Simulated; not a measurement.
A made-up structure of C2H3OS (charge +1), singlet:

```csv
atom,x (Å),y (Å),z (Å)
C1,0.8616,0.1785,0.8706
S2,-0.5853,0.7619,-0.1104
C3,1.0324,-1.3048,0.2159
O4,1.1891,-2.3362,-0.2053
H5,-0.2480,0.8232,-1.4264
H6,-0.7761,2.0090,0.3973
H7,-1.6590,-0.0326,0.1458
```

It is relaxed with PBE-D4/def2-SVP and then PBE0-D4/def2-TZVP. Atoms count as bonded within 1.22 times the sum of their covalent radii (H–H: 0.88 Å). The end point is not checked to be a true minimum.

Problem. Does its bonding change? (A judgement: the text doesn't fix the answer.)

Solution. Computed: No: no bond forms or breaks.

Where it ends: The first stage lowers the energy by 2.53 eV in 17 steps. It ends as C₂H₃OS ([O][C][C][SH3]), total charge +1:
C1  (0.632, -0.160, 0.480)
S2  (-0.524, 0.683, -0.098)
C3  (1.124, -1.350, 0.273)
O4  (1.619, -2.370, 0.162)
H5  (-0.565, 1.082, -1.420)
H6  (-0.623, 1.910, 0.481)
H7  (-1.848, 0.304, 0.009)
(Å)

Labels in which every atom is bracketed show which atoms are joined, not bond orders.

For scale, one of the runs: PBE0-D4/def2-TZVP relaxation, 148 basis functions, launched by `dft run in.yaml --threads 2 --pin off --events-out ev --progress --plain --max-ram 4352MiB`. The run took about 34 s on 2 CPU threads of an Arm Neoverse V2 (shared host).
